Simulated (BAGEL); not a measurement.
**C4H4N (SMILES C=[C]CC#N): ROHF/def2-SVP (density fitting with qzvpp-jkfit)**

What is the vertical doublet–quartet gap of C4H4N at ROHF/def2-SVP (density fitting with qzvpp-jkfit)? 

The results are computed with BAGEL 1.2.2.

2 further runs of the same task are left out: 2 that didn't finish. Runs told in other sessions of the task aren't counted.

### 1 The system as given

C4H4N: 9 atoms, total charge 0, spin state doublet. As SMILES, `C=[C]CC#N`. The coordinates come from a GFN2-xTB relaxation. This is one conformer, not always the lowest.

Bond lengths: C1–C2 1.291 Å, C2–C3 1.463 Å, C3–C4 1.450 Å, C4–N5 1.142 Å, C1–H6 1.080 Å, C1–H7 1.094 Å, C3–H8 1.098 Å, C3–H9 1.099 Å. Some angles: C1–C2–C3 143.5°, C2–C3–C4 110.4°, C3–C4–N5 179.1°, C2–C1–H6 121.9°, C2–C1–H7 124.1°, C2–C3–H8 110.8°, C2–C3–H9 110.9°, C4–C3–H8 107.7°, C4–C3–H9 107.7°, H6–C1–H7 114.0°.

### 2 The energy at ROHF/def2-SVP (density fitting with qzvpp-jkfit)

File input.json:

```json
{ "bagel": [

{
  "title": "molecule",
  "basis": "svp",
  "df_basis": "qzvpp-jkfit",
  "angstrom": true,
  "geometry": [
    { "atom": "C", "xyz": [      -0.019200,       1.111480,       1.416830 ] },
    { "atom": "C", "xyz": [      -0.149100,       0.512070,       0.281230 ] },
    { "atom": "C", "xyz": [       0.203160,      -0.702580,      -0.454480 ] },
    { "atom": "C", "xyz": [      -0.380230,      -0.677070,      -1.782110 ] },
    { "atom": "N", "xyz": [      -0.846200,      -0.641060,      -2.824110 ] },
    { "atom": "H", "xyz": [      -0.457110,       2.080970,       1.604280 ] },
    { "atom": "H", "xyz": [       0.531730,       0.700460,       2.267790 ] },
    { "atom": "H", "xyz": [       1.292310,      -0.787520,      -0.569050 ] },
    { "atom": "H", "xyz": [      -0.175350,      -1.596760,       0.059610 ] }
  ]
},

{ "title": "rohf", "nopen": 1 },

{ "title": "print", "file": "orbitals.molden", "orbitals": true }

]}
```

On the command line:

```sh
$ BAGEL_NUM_THREADS=1 BAGEL input.json > input.out
```

Standard output:

```text
* using 1 threads per process

  ===============================================================
  ===============================================================

  *** Geometry ***

  { "atom" : "C", "xyz" : [     -0.036283,      2.100393,      2.677421 ] },
  { "atom" : "C", "xyz" : [     -0.281758,      0.967672,      0.531448 ] },
  { "atom" : "C", "xyz" : [      0.383917,     -1.327684,     -0.858843 ] },
  { "atom" : "C", "xyz" : [     -0.718531,     -1.279477,     -3.367700 ] },
  { "atom" : "N", "xyz" : [     -1.599086,     -1.211428,     -5.336794 ] },
  { "atom" : "H", "xyz" : [     -0.863813,      3.932463,      3.031650 ] },
  { "atom" : "H", "xyz" : [      1.004824,      1.323678,      4.285502 ] },
  { "atom" : "H", "xyz" : [      2.442112,     -1.488197,     -1.075349 ] },
  { "atom" : "H", "xyz" : [     -0.331363,     -3.017439,      0.112647 ] },

  Number of auxiliary basis functions:      449

  Since a DF basis is specified, we compute 2- and 3-index integrals:
    o Being stored without compression. Storage requirement is 0.029 GB

  Number of basis functions:       90
  Number of electrons      :       35

    * METHOD: MOLECULE                             0.20

  *** Open-shell HF ***

  === Nuclear Repulsion ===
   131.8438615011

      * DIIS with orbital gradients will be used.

  === ROHF iteration (svp) ===
      0       -207.78671227          0.03147155           0.12
      1       -207.91141433          0.02396814           0.12
      2       -207.93330660          0.02057962           0.12
      3       -207.98763857          0.00203473           0.12
      4       -207.98886804          0.00069833           0.13
      5       -207.98915434          0.00022693           0.12
      6       -207.98922242          0.00006566           0.12
      7       -207.98925046          0.00002148           0.12
      8       -207.98925589          0.00000893           0.12
      9       -207.98925658          0.00000302           0.12
     10       -207.98925714          0.00000104           0.12
     11       -207.98925718          0.00000050           0.12
     12       -207.98925721          0.00000029           0.12
     13       -207.98925723          0.00000011           0.12
     14       -207.98925724          0.00000005           0.12
     15       -207.98925724          0.00000003           0.12
     16       -207.98925725          0.00000002           0.12
     17       -207.98925725          0.00000001           0.12
    * SCF iteration converged.

    * S^2 (ROHF) is 0.7500

    * Permanent dipole moment:
           (   -0.759328,     0.214133,    -1.513201) a.u.

    * METHOD: ROHF                                 2.34

    * METHOD: PRINT                                0.01

  ===============================================================
```

It took 2.7 s on 1 thread of Arm Neoverse V2, shared host; peak memory 0.12 GiB.

### 3 The quartet at the same level

Edit input.json of step 2 so:

```diff
@@ -6,3 +6,3 @@
   "df_basis": "qzvpp-jkfit",
-  "angstrom": true,
+  "angstrom": "true",
   "geometry": [
@@ -20,5 +20,12 @@
 
-{ "title": "rohf", "nopen": 1 },
+{
+  "title": "rohf",
+  "nopen": 3
+},
 
-{ "title": "print", "file": "orbitals.molden", "orbitals": true }
+{
+  "title": "print",
+  "file": "orbitals.molden",
+  "orbitals": "true"
+}
```

On the command line:

```sh
$ BAGEL_NUM_THREADS=1 BAGEL input.json > input.out
```

Standard output:

```text
* using 1 threads per process

  ===============================================================
  ===============================================================

  *** Geometry ***

  { "atom" : "C", "xyz" : [     -0.036283,      2.100393,      2.677421 ] },
  { "atom" : "C", "xyz" : [     -0.281758,      0.967672,      0.531448 ] },
  { "atom" : "C", "xyz" : [      0.383917,     -1.327684,     -0.858843 ] },
  { "atom" : "C", "xyz" : [     -0.718531,     -1.279477,     -3.367700 ] },
  { "atom" : "N", "xyz" : [     -1.599086,     -1.211428,     -5.336794 ] },
  { "atom" : "H", "xyz" : [     -0.863813,      3.932463,      3.031650 ] },
  { "atom" : "H", "xyz" : [      1.004824,      1.323678,      4.285502 ] },
  { "atom" : "H", "xyz" : [      2.442112,     -1.488197,     -1.075349 ] },
  { "atom" : "H", "xyz" : [     -0.331363,     -3.017439,      0.112647 ] },

  Number of auxiliary basis functions:      449

  Since a DF basis is specified, we compute 2- and 3-index integrals:
    o Being stored without compression. Storage requirement is 0.029 GB

  Number of basis functions:       90
  Number of electrons      :       35

    * METHOD: MOLECULE                             0.20

  *** Open-shell HF ***

  === Nuclear Repulsion ===
   131.8438615011

      * DIIS with orbital gradients will be used.

  === ROHF iteration (svp) ===
      0       -207.63789918          0.02989864           0.12
      1       -207.77763978          0.02241648           0.12
      2       -207.80682005          0.01901489           0.12
      3       -207.85395870          0.00231917           0.12
      4       -207.85607976          0.00073069           0.12
      5       -207.85658073          0.00026417           0.12
      6       -207.85670382          0.00008204           0.12
      7       -207.85674790          0.00002993           0.12
      8       -207.85675824          0.00001276           0.12
      9       -207.85676176          0.00000391           0.13
     10       -207.85676330          0.00000197           0.12
     11       -207.85676335          0.00000117           0.12
     12       -207.85676341          0.00000056           0.12
     13       -207.85676339          0.00000019           0.12
     14       -207.85676340          0.00000008           0.12
     15       -207.85676340          0.00000004           0.12
     16       -207.85676340          0.00000001           0.12
     17       -207.85676340          0.00000001           0.12
    * SCF iteration converged.

    * S^2 (ROHF) is 3.7500

    * Permanent dipole moment:
           (   -0.709049,     0.062416,    -1.592881) a.u.

    * METHOD: ROHF                                 2.35

    * METHOD: PRINT                                0.01

  ===============================================================
```

Wall time 2.7 s (1 thread of Arm Neoverse V2, shared host); peak memory 0.12 GiB.

### 4 Results

Level: ROHF/def2-SVP (density fitting with qzvpp-jkfit).

| quantity | value |
| --- | --- |
| doublet: total energy | -207.98926 Eh |
| doublet: dipole moment | 4.34 D |
| doublet: ⟨S²⟩ | 0.750 |
| quartet: total energy | -207.85676 Eh |
| quartet: dipole moment | 4.43 D |
| quartet: ⟨S²⟩ | 3.750 |
| vertical energy of the quartet above the doublet | 3.605 eV |

In words: At this shape the quartet lies 3.61 eV (83 kcal/mol) above the doublet.
